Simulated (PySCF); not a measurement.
The scaffold vinyl-X carries different groups X. All species are isolated molecules in the gas phase. One relaxed conformer stands for each flexible species; it need not be the lowest. Strings in code marks are SMILES. In the def2 sets, heavy atoms carry core potentials. All members: neutral, multiplicity 1. Level: PBE-D3(BJ)/def2-TZVP // B3LYP-D3(BJ)/def2-TZVP (PySCF). Delta-SCF ions had no search for a lower state.  The removal energy is E(N − 1 electrons) − E(N electrons) at the parent's geometry; ε(HOMO) is measured against the vacuum level.

```tsv
species	−ε(HOMO) (eV)	vertical ionisation energy (Delta-SCF) (eV)
`C=CNC` (C–C–N–C torsion 151°)	4.63	7.85
`C=CN` (C–C–N–H torsion 152°)	4.85	8.33
`C=CO` (C–C–O–H torsion 180°)	5.50	9.19
`C=CC(C)=O` (C–C–C–O torsion 0°)	5.71	9.34
`C=CC=C` (C–C–C–C torsion 180°)	5.84	withheld
`C=CBr`	6.32	9.60
`C=C`	6.76	10.68
```

Problem. Fit vertical ionisation energy (Delta-SCF) = a + b·x to the 6 complete rows by least squares, with x = −ε(HOMO) in eV. Give a, b and the rms residual, and predict the withheld value.

Solution. Means of the 6 rows: x̄ = 5.6283, ȳ = 9.165 eV. Σ(x − x̄)² = 3.3847 and Σ(x − x̄)(y − ȳ) = 3.9891, so b = 1.179 and a = ȳ − b·x̄ = 2.529 eV. The rms residual is 0.200 eV. At x = 5.84 the line gives 9.41 eV. The run for `C=CC=C` (C–C–C–C torsion 180°) gave 8.91 eV, so the line is off by 0.50 eV, more than twice the rms residual.

Codes: PySCF.
